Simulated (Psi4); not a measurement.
**BCl (SMILES [B]Cl), step by step**

We compute a geometry optimisation (singlet BCl, wB97X-D/3-21G), then a single-point energy (doublet BCl+, U-wB97X-D/3-21G), then a geometry optimisation (doublet BCl+, U-wB97X-D/3-21G), then the energy (singlet BCl, wB97X-D/3-21G) of BCl. 

Program for the calculation: Psi4 1.11.

## (1) The system as given

The species is BCl (2 atoms), meant as a singlet with charge 0. As SMILES, `[B]Cl`. All atoms were displaced at random from a relaxed shape. The run starts from this shape.

Bond lengths: B1–Cl2 1.718 Å.

## (2) A geometry optimisation at wB97X-D/3-21G (density fitting) (run 1)

The input, bcl.py:

```python
import psi4

psi4.set_memory('1600 MB')
psi4.set_num_threads(1)
psi4.set_output_file('run.log', False)

geom = psi4.geometry("""
0 1
B
Cl 1 1.71753
symmetry c1
""")

options = {'basis': '3-21G', 'reference': 'rks'}
psi4.set_options(options)

E = psi4.optimize('wb97x-d')
print('E =', round(E, 9))
geom.save_xyz_file('final.xyz', False)
for k, v in sorted(psi4.core.scalar_variables().items()):
    print(f'{k:45s} {v:18.10f}')
```

On the command line:

```bash
$ python bcl.py
```

run.log:

```text
[...]
  Running in c1 symmetry.
[...]
  Nuclear repulsion =   26.188807710462122
[...]
  Multiplicity = 1
[...]
  Nalpha       = 11
  Nbeta        = 11
[...]
    Number of basis functions: 22
[...]
   @DF-RKS iter   0:  -482.58767467752648   -4.82588e+02   2.96349e-03
[...]
   @DF-RKS iter   6:  -482.60101593956102    0.00000e+00   4.49289e-09 DIIS
[...]
    Orbital Energies [Eh]
    ---------------------
    Doubly Occupied:
       1A   -101.032697     2A     -9.559253     3A     -7.312846
       4A     -7.307780     5A     -7.307780     6A     -6.955279
       7A     -0.986412     8A     -0.588046     9A     -0.466788
      10A     -0.466788    11A     -0.360786
[...]
  @DF-RKS Final Energy:  -482.60101593956102
   => Energetics <=
    Nuclear Repulsion Energy =             25.0774469417064587
    One-Electron Energy =                -714.6374239201295495
    Two-Electron Energy =                 230.2576655435677822
    DFT Exchange-Correlation Energy =     -23.2986947613636204
    Empirical Dispersion Energy =          -0.0000097433421854
    VV10 Nonlocal Energy =                  0.0000000000000000
    Total Energy =                       -482.6010159395610231
[...]
 Multipole Moments:
 ------------------------------------------------------------------------------------
     Multipole            Electronic (a.u.)      Nuclear  (a.u.)        Total (a.u.)
 ------------------------------------------------------------------------------------
 L = 1.  Multiply by 2.5417464519 to convert [e a0] to [Debye]
 Dipole X            :          0.0000000            0.0000000            0.0000000
 Dipole Y            :         -0.0000000            0.0000000           -0.0000000
 Dipole Z            :         -0.8290634            0.9077801            0.0787166
 Magnitude           :                                                    0.0787166
[...]
  -Total Gradient:
     Atom            X                  Y                   Z
    ------   -----------------  -----------------  -----------------
       1        0.000000000000     0.000000000000     0.000326824938
       2        0.000000000000    -0.000000000000     0.000175494529
[...]
    Final optimized geometry and variables:
    Molecular point group: c1
    Full point group: C_inf_v
    Geometry (in Angstrom), charge = 0, multiplicity = 1:
    B
    CL            1    1.793646
[set-up sections that repeat, and orbital energies of the middle runs, are left out above]
```

On the terminal:

```text
Optimizer: Optimization complete!
E = -482.60101594
CURRENT ENERGY                                   -482.6010159396
CURRENT REFERENCE ENERGY                         -482.6010159396
DD SOLVATION ENERGY                                 0.0000000000
DFT FUNCTIONAL TOTAL ENERGY                      -482.6010061962
DFT TOTAL ENERGY                                 -482.6010159396
DFT VV10 ENERGY                                     0.0000000000
DFT XC ENERGY                                     -23.2986947614
DISPERSION CORRECTION ENERGY                       -0.0000097433
GRID ELECTRONS ALPHA                               10.9999983703
GRID ELECTRONS BETA                                10.9999983703
GRID ELECTRONS TOTAL                               21.9999967406
NUCLEAR REPULSION ENERGY                           25.0774469417
ONE-ELECTRON ENERGY                              -714.6374239201
OPTIMIZATION ITERATIONS                             5.0000000000
PCM POLARIZATION ENERGY                             0.0000000000
PE ENERGY                                           0.0000000000
SCF ITERATION ENERGY                             -482.6010159396
SCF ITERATIONS                                      6.0000000000
SCF TOTAL ENERGY                                 -482.6010159396
TWO-ELECTRON ENERGY                               230.2576655436
WB97X-D DISPERSION CORRECTION ENERGY               -0.0000097433
XC GRID RADIAL POINTS                              75.0000000000
XC GRID SPHERICAL POINTS                          302.0000000000
XC GRID TOTAL POINTS                            41310.0000000000
```

It took 13 s on 1 thread of Intel Xeon Platinum 8259CL at 2.50GHz (Skylake/Cascade Lake), shared host; peak memory 0.24 GiB.

Step by step:

```
step  energy from the first frame kept (eV)  largest force (eV/Å)
   0                                 0.0000                1.4985
   1                                -0.0449                0.5565
   2                                -0.0534                0.1135
   3                                -0.0538                0.0327
   4                                -0.0539                0.0168
```

After the run. Bond lengths: B1–Cl2 1.794 Å.

## (3) The doublet cation: the energy at U-wB97X-D/3-21G (density fitting) (run 2)

The input, job.in:

```
memory 1600 mb

molecule mol {
  1 2
  B
  Cl 1 r2

  r2 = 1.793646
  symmetry c1
}

set basis 3-21G
set reference uks

e_tot, wfn = energy("wb97x-d", return_wfn=True)
print_variables()
```

On the command line:

```bash
$ psi4 -n 1 job.in job.out
```

job.out:

```text
[...]
  Running in c1 symmetry.
[...]
  Nuclear repulsion =   25.077447225901878
[...]
  Multiplicity = 2
[...]
  Nalpha       = 11
  Nbeta        = 10
[...]
    Number of basis functions: 22
[...]
   @DF-UKS iter   1:  -482.14962399200664    2.47856e-02   1.13165e-02 ADIIS/DIIS
[...]
   @DF-UKS iter   9:  -482.21106646584280   -2.51064e-08   6.48846e-07 DIIS
[...]
   @S^2 Observed:                7.637487149E-01
[...]
    Orbital Energies [Eh]
    ---------------------
    Alpha Occupied:
       1A   -101.344923     2A     -9.866918     3A     -7.624994
       4A     -7.613164     5A     -7.613164     6A     -7.364467
       7A     -1.281781     8A     -0.890840     9A     -0.742243
      10A     -0.742243    11A     -0.734791
    Alpha Virtual:
      12A     -0.339745    13A     -0.339745    14A     -0.149847
      15A      0.185101    16A      0.214542    17A      0.214542
      18A      0.323910    19A      0.421305    20A      0.424455
      21A      0.424455    22A      0.571430
[...]
  @DF-UKS Final Energy:  -482.21106646584280
   => Energetics <=
    Nuclear Repulsion Energy =             25.0774472259018779
    One-Electron Energy =                -707.7977545723128969
    Two-Electron Energy =                 223.6297483178235552
    DFT Exchange-Correlation Energy =     -23.1204976939138298
    Empirical Dispersion Energy =          -0.0000097433415232
    VV10 Nonlocal Energy =                  0.0000000000000000
    Total Energy =                       -482.2110664658428050
  UHF NO Occupations:
  HONO-2 :    9  A 1.9968115
  HONO-1 :   10  A 1.9968115
[...]
 Multipole Moments:
 ------------------------------------------------------------------------------------
     Multipole            Electronic (a.u.)      Nuclear  (a.u.)        Total (a.u.)
 ------------------------------------------------------------------------------------
 L = 1.  Multiply by 2.5417464519 to convert [e a0] to [Debye]
 Dipole X            :         -0.0000000            0.0000000           -0.0000000
 Dipole Y            :          0.0000000            0.0000000            0.0000000
 Dipole Z            :         -2.7037648            0.9077800           -1.7959847
 Magnitude           :                                                    1.7959847
[...]
```

Run time: 4.5 s. Hardware: 1 thread of Intel Xeon Platinum 8259CL at 2.50GHz (Skylake/Cascade Lake), shared host; peak memory 0.22 GiB.

## (4) The doublet cation: a geometry optimisation at U-wB97X-D/3-21G (density fitting) (run 3)

The input, input.inp:

```
memory 1.6 GB

molecule mol {
  1 2
  B     -0.074977     0.054306    -0.103780
  Cl    -0.004348     0.010059     1.687929
  units angstrom
  symmetry c1
}

set basis 3-21G
set reference uks

E, wfn = optimize('wb97x-d', return_wfn=True)
```

On the command line:

```bash
$ psi4 input.inp input.out -n 1
```

input.out:

```text
[...]
  Running in c1 symmetry.
[...]
  Nuclear repulsion =   25.077441691475038
[...]
  Multiplicity = 2
[...]
  Nalpha       = 11
  Nbeta        = 10
[...]
    Number of basis functions: 22
[...]
   @DF-UKS iter   1:  -482.14962394873208    2.47853e-02   1.13165e-02 DIIS/ADIIS
[...]
   @DF-UKS iter   8:  -482.22147208093105   -6.30962e-12   4.72774e-09 DIIS
[...]
   @S^2 Observed:                7.639381031E-01
[...]
  @DF-UKS Final Energy:  -482.22147208093105
   => Energetics <=
    Nuclear Repulsion Energy =             27.3836596265906351
    One-Electron Energy =                -712.0890386169494377
    Two-Electron Energy =                 225.6470240140349688
    DFT Exchange-Correlation Energy =     -23.1631113565708873
    Empirical Dispersion Energy =          -0.0000057480363541
    VV10 Nonlocal Energy =                  0.0000000000000000
    Total Energy =                       -482.2214720809310506
  UHF NO Occupations:
  HONO-2 :    9  A 1.9965924
  HONO-1 :   10  A 1.9965924
[...]
 Multipole Moments:
 ------------------------------------------------------------------------------------
     Multipole            Electronic (a.u.)      Nuclear  (a.u.)        Total (a.u.)
 ------------------------------------------------------------------------------------
 L = 1.  Multiply by 2.5417464519 to convert [e a0] to [Debye]
 Dipole X            :         -0.0000000           -0.0000000           -0.0000000
 Dipole Y            :          0.0000000           -0.0000000            0.0000000
 Dipole Z            :         -2.3109314            0.8313281           -1.4796033
 Magnitude           :                                                    1.4796033
[...]
  -Total Gradient:
     Atom            X                  Y                   Z
    ------   -----------------  -----------------  -----------------
       1        0.000000000000    -0.000000000000     0.000776675569
       2       -0.000000000000    -0.000000000000     0.000427898298
[...]
    Final optimized geometry and variables:
    Molecular point group: c1
    Full point group: C_inf_v
    Geometry (in Angstrom), charge = 1, multiplicity = 2:
    B            0.000000000000     0.000000000000    -1.249275966790
    CL          -0.000000000000    -0.000000000000     0.393311748669
    Psi4 run time: 0:00:20.11
[...]
```

On the terminal:

```text
Optimizer: Optimization complete!
```

Run time: 22 s. Hardware: 1 thread of Intel Xeon Platinum 8259CL at 2.50GHz (Skylake/Cascade Lake), shared host; peak memory 0.25 GiB.

Steps, from the record of the run:

```csv
step,energy from the first frame kept (eV),largest force (eV/Å)
0,0.0000,3.2466
1,-0.2681,0.9891
2,-0.2771,0.6615
3,-0.2820,0.3330
4,-0.2826,0.2057
5,-0.2831,0.1228
6,-0.2832,0.0399
```

After the run. Bond lengths: B1–Cl2 1.643 Å.

## (5) The energy at wB97X-D/3-21G (density fitting) (run 4)

The input, bcl.in:

```
memory 1.6 GB

molecule mol {
  0 1
  B     -0.070453     0.051472     0.010984
  Cl    -0.005772     0.010951     1.651798
}


energy('wb97x-d/3-21G')
```

On the command line:

```bash
$ psi4 -i bcl.in -o bcl.out -n 1
```

bcl.out:

```text
[...]
  Running in c2v symmetry.
[...]
  Nuclear repulsion =   27.383650680931400
[...]
  Multiplicity = 1
[...]
  Nalpha       = 11
  Nbeta        = 11
[...]
    Number of basis functions: 22
[...]
   @DF-RKS iter   1:  -482.58344452039398   -2.55429e-01   7.16526e-03 ADIIS/DIIS
[...]
   @DF-RKS iter   7:  -482.59214689560218   -1.42836e-09   3.69887e-07 DIIS
[...]
    Orbital Energies [Eh]
    ---------------------
    Doubly Occupied:
       1A1  -101.046826     2A1    -9.577916     3A1    -7.330736
       1B1    -7.325731     1B2    -7.325731     4A1    -6.928189
       5A1    -1.028390     6A1    -0.607816     2B2    -0.493555
       2B1    -0.493555     7A1    -0.340392
[...]
  @DF-RKS Final Energy:  -482.59214689560218
   => Energetics <=
    Nuclear Repulsion Energy =             27.3836506809313995
    One-Electron Energy =                -718.8999031066301768
    Two-Electron Energy =                 232.2610812073160105
    DFT Exchange-Correlation Energy =     -23.3369699291718184
    Empirical Dispersion Energy =          -0.0000057480476190
    VV10 Nonlocal Energy =                  0.0000000000000000
    Total Energy =                       -482.5921468956021840
[...]
 Multipole Moments:
 ------------------------------------------------------------------------------------
     Multipole            Electronic (a.u.)      Nuclear  (a.u.)        Total (a.u.)
 ------------------------------------------------------------------------------------
 L = 1.  Multiply by 2.5417464519 to convert [e a0] to [Debye]
 Dipole X            :          0.0000000            0.0000000            0.0000000
 Dipole Y            :          0.0000000           -0.0000000           -0.0000000
 Dipole Z            :         -0.3721352            0.8313284            0.4591932
 Magnitude           :                                                    0.4591932
[...]
```

It took 3.9 s on 1 thread of Intel Xeon Platinum 8259CL at 2.50GHz (Skylake/Cascade Lake), shared host; peak memory 0.22 GiB.

## (6) What came out

| quantity | value |
| --- | --- |
| run 1, wB97X-D/3-21G: total energy at the end | -482.60102 Eh |
| run 1, wB97X-D/3-21G: dipole moment | 0.20 D |
| run 1, wB97X-D/3-21G: HOMO energy | -9.82 eV |
| run 1, wB97X-D/3-21G: LUMO energy | -0.29 eV |
| run 1, wB97X-D/3-21G: HOMO–LUMO gap | 9.52 eV |
| run 1, wB97X-D/3-21G: bond length | 1.794 Å |
| run 1, wB97X-D/3-21G: dispersion energy | -0.03 kJ/mol |
| doublet cation, run 2: total energy | -482.21107 Eh |
| doublet cation, run 2: HOMO energy (highest over α and β) | -19.99 eV |
| doublet cation, run 2: LUMO energy (lowest over α and β) | -11.66 eV |
| doublet cation, run 2: dispersion energy | -0.03 kJ/mol |
| doublet cation, run 2: ⟨S²⟩ | 0.764 |
| doublet cation, run 3: total energy at the end | -482.22147 Eh |
| doublet cation, run 3: HOMO energy (highest over α and β) | -19.84 eV |
| doublet cation, run 3: LUMO energy (lowest over α and β) | -11.00 eV |
| doublet cation, run 3: bond length | 1.643 Å |
| doublet cation, run 3: dispersion energy | -0.02 kJ/mol |
| doublet cation, run 3: ⟨S²⟩ | 0.764 |
| run 4, wB97X-D/3-21G: total energy | -482.59215 Eh |
| run 4, wB97X-D/3-21G: dipole moment | 1.17 D |
| run 4, wB97X-D/3-21G: HOMO energy | -9.26 eV |
| run 4, wB97X-D/3-21G: LUMO energy | 0.26 eV |
| run 4, wB97X-D/3-21G: dispersion energy | -0.02 kJ/mol |
| adiabatic ionisation energy (to the doublet cation, no zero-point term) | 10.328 eV |

In words: The adiabatic ionisation energy (to the doublet cation, no zero-point term) is 10.33 eV (238 kcal/mol). The optimisation (run 1, wB97X-D/3-21G) took 5 steps and changed the energy by -0.054 eV. The optimisation (doublet cation, run 3) took 7 steps and changed the energy by -0.283 eV.
